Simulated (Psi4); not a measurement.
# SiNH2F (SMILES N[Si]F): PWB6K/cc-pVTZ (density fitting, IEF-PCM carbon tetrachloride)

What is the vertical ionisation energy of SiNH2F at PWB6K/cc-pVTZ (density fitting, IEF-PCM carbon tetrachloride)? 

The calculation is run with Psi4 1.11.

**1. The structure to begin with**

SiNH2F has 5 atoms, charge 0, and is taken as a singlet. SMILES: `N[Si]F`. Geometry: relaxed at PBE0-D4/def2-TZVP. This is one conformer, not always the lowest.

Bond lengths: N1–Si2 1.702 Å, Si2–F3 1.622 Å, N1–H4 1.010 Å, N1–H5 1.008 Å. Angles: N1–Si2–F3 98.5°, Si2–N1–H4 125.0°, Si2–N1–H5 122.2°, H4–N1–H5 112.8°.

**2. The charge distribution at PWB6K/cc-pVTZ (density fitting, IEF-PCM carbon tetrachloride)**

job.in reads:

```
memory 1.6 GB

molecule {
  N
  Si 1 R2
  F 2 R3 1 A3
  H 1 R4 2 A4 3 D4
  H 1 R5 4 A5 2 D5

  R2 = 1.702051
  R3 = 1.622129
  A3 = 98.5073
  R4 = 1.010366
  A4 = 125.02898
  D4 = 0.00673
  R5 = 1.008189
  A5 = 112.81131
  D5 = 179.99768
  symmetry c1
}

set {
  basis cc-pVTZ
  reference rks
  scf_type df
  pcm true
}

pcm = {
  Units = Angstrom
  Medium {
    SolverType = IEFPCM
    Solvent = CCl4
  }
  Cavity {
    Type = GePol
    RadiiSet = UFF
    Scaling = False
    Area = 0.3
    Mode = Implicit
  }
}

result, w = energy("pwb6k", return_wfn=True)
oeprop(w, "WIBERG_LOWDIN_INDICES", "NO_OCCUPATIONS", "LOWDIN_CHARGES")
```

Command:

```
$ psi4 -i job.in -o job.out -n 1
```

job.out:

```text
[...]
  Running in c1 symmetry.
[...]
  Nuclear repulsion =  101.776385896762861
[...]
  Multiplicity = 1
[...]
  Nalpha       = 16
  Nbeta        = 16
[...]
    Number of basis functions: 122
[...]
   @DF-RKS iter   1:  -445.44908020995865   -4.76279e-01   6.36121e-03 ADIIS/DIIS
[...]
   @DF-RKS iter   8:  -445.67297869118727   -2.16332e-08   4.32476e-07 DIIS
[...]
    Orbital Energies [Eh]
    ---------------------
    Doubly Occupied:
       1A    -67.065127     2A    -25.206415     3A    -14.733473
       4A     -5.582700     5A     -3.861067     6A     -3.859584
       7A     -3.855690     8A     -1.306176     9A     -0.957039
      10A     -0.610859    11A     -0.568296    12A     -0.527350
      13A     -0.506557    14A     -0.484239    15A     -0.347636
      16A     -0.293159
[...]
  @DF-RKS Final Energy:  -445.67297869118727
   => Energetics <=
    Nuclear Repulsion Energy =            101.7763858967628607
    One-Electron Energy =                -819.4187207136428697
    Two-Electron Energy =                 293.9495143113815061
    DFT Exchange-Correlation Energy =     -21.9768497696310980
    Empirical Dispersion Energy =           0.0000000000000000
    VV10 Nonlocal Energy =                  0.0000000000000000
    PCM Polarization Energy =              -0.0033084160576336
    Total Energy =                       -445.6729786911872679
[...]
 Multipole Moments:
 ------------------------------------------------------------------------------------
     Multipole            Electronic (a.u.)      Nuclear  (a.u.)        Total (a.u.)
 ------------------------------------------------------------------------------------
 L = 1.  Multiply by 2.5417464519 to convert [e a0] to [Debye]
 Dipole X            :         -0.0000336            0.0000375            0.0000039
 Dipole Y            :         -1.5614083            1.9973992            0.4359909
 Dipole Z            :          3.1408203           -4.0998638           -0.9590434
 Magnitude           :                                                    1.0534953
[...]
```

Wall time 13 s (1 thread of Intel Xeon Platinum 8375C at 2.90GHz (Ice Lake), shared host); peak memory 1.2 GiB.

Atomic charges (e):

| atom | Löwdin |
| --- | --- |
| N1 | +0.276 |
| Si2 | -0.109 |
| F3 | +0.025 |
| H4 | -0.097 |
| H5 | -0.096 |

**3. The doublet cation**

calc.dat reads:

```
memory 1.6 GB

molecule molecule1 {
  1 2
  N     -0.421300     0.240100    -0.331100
  Si     0.136100    -1.133600     0.505100
  F      1.565400    -0.548800     1.001500
  H      0.085400     1.109600    -0.420900
  H     -1.315700     0.259100    -0.796000
  symmetry c1
}

set reference uks
set scf_type df
set pcm true

pcm = {
  Units = Angstrom
  Medium {
    SolverType = IEFPCM
    Solvent = CCl4
  }
  Cavity {
    Type = GePol
    RadiiSet = UFF
    Scaling = False
    Area = 0.3
    Mode = Implicit
  }
}

result, w = energy('pwb6k/cc-pVTZ', return_wfn=True)
oeprop(w, 'WIBERG_LOWDIN_INDICES', 'NO_OCCUPATIONS', 'LOWDIN_CHARGES', title='PWB6K')
```

Command:

```
$ psi4 -i calc.dat -o calc.out -n 1
```

calc.out:

```text
[...]
  Running in c1 symmetry.
[...]
  Nuclear repulsion =  101.776393563974182
[...]
  Multiplicity = 2
[...]
  Nalpha       = 16
  Nbeta        = 15
[...]
    Number of basis functions: 122
[...]
   @DF-UKS iter   1:  -445.15935129721061   -1.86550e-01   6.01194e-03 ADIIS/DIIS
[...]
   @DF-UKS iter   9:  -445.37668064857218   -1.25605e-07   7.75053e-07 DIIS
[...]
   @S^2 Observed:                7.540789631E-01
[...]
    Orbital Energies [Eh]
    ---------------------
    Alpha Occupied:
       1A    -67.310686     2A    -25.367004     3A    -14.889539
       4A     -5.821851     5A     -4.100152     6A     -4.099699
       7A     -4.095642     8A     -1.458962     9A     -1.100168
      10A     -0.771230    11A     -0.705962    12A     -0.682155
      13A     -0.651392    14A     -0.632560    15A     -0.513298
      16A     -0.485503
    Alpha Virtual:
      17A     -0.175098    18A     -0.098540    19A     -0.033434
      20A      0.024883    21A      0.043901    22A      0.106695
      23A      0.154872    24A      0.166620    25A      0.170827
[...]
  @DF-UKS Final Energy:  -445.37668064857218
   => Energetics <=
    Nuclear Repulsion Energy =            101.7763935639741817
    One-Electron Energy =                -810.1380102265345613
    Two-Electron Energy =                 284.8400477132035462
    DFT Exchange-Correlation Energy =     -21.7910352155116094
    Empirical Dispersion Energy =           0.0000000000000000
    VV10 Nonlocal Energy =                  0.0000000000000000
    PCM Polarization Energy =              -0.0640764837036637
    Total Energy =                       -445.3766806485721759
[...]
 Multipole Moments:
 ------------------------------------------------------------------------------------
     Multipole            Electronic (a.u.)      Nuclear  (a.u.)        Total (a.u.)
 ------------------------------------------------------------------------------------
 L = 1.  Multiply by 2.5417464519 to convert [e a0] to [Debye]
 Dipole X            :          1.5191704           -3.0243650           -1.5051947
 Dipole Y            :         -2.9106391            2.3397146           -0.5709245
 Dipole Z            :          1.9446927           -2.4854442           -0.5407515
 Magnitude           :                                                    1.6982279
[...]
```

It took 19 s on 1 thread of Intel Xeon Platinum 8375C at 2.90GHz (Ice Lake), shared host; peak memory 1.2 GiB.

Atomic charges (e):

| atom | Löwdin |
| --- | --- |
| N1 | +0.368 |
| Si2 | +0.593 |
| F3 | +0.119 |
| H4 | -0.031 |
| H5 | -0.048 |

**4. Results**

At PWB6K/cc-pVTZ (density fitting, IEF-PCM carbon tetrachloride):

| quantity | value |
| --- | --- |
| singlet SiNH2F: total energy | -445.67298 Eh |
| singlet SiNH2F: dipole moment | 2.68 D |
| singlet SiNH2F: HOMO energy | -7.98 eV |
| singlet SiNH2F: LUMO energy | -0.27 eV |
| singlet SiNH2F: HOMO–LUMO gap | 7.70 eV |
| singlet SiNH2F: solvent term in the energy | -8.7 kJ/mol |
| doublet cation: total energy | -445.37668 Eh |
| doublet cation: HOMO energy (highest over α and β) | -13.18 eV |
| doublet cation: LUMO energy (lowest over α and β) | -8.16 eV |
| doublet cation: solvent term in the energy | -168.2 kJ/mol |
| doublet cation: ⟨S²⟩ | 0.754 |
| vertical ionisation energy (to the doublet cation) | 8.063 eV |

In words: The vertical ionisation energy comes to 8.06 eV (186 kcal/mol). The continuum is in equilibrium with both charges, so this lies below a true vertical value in solution, where the slow polarisation stays frozen. The negative HOMO energy of the first species, 7.98 eV, lies 0.09 eV below that difference.
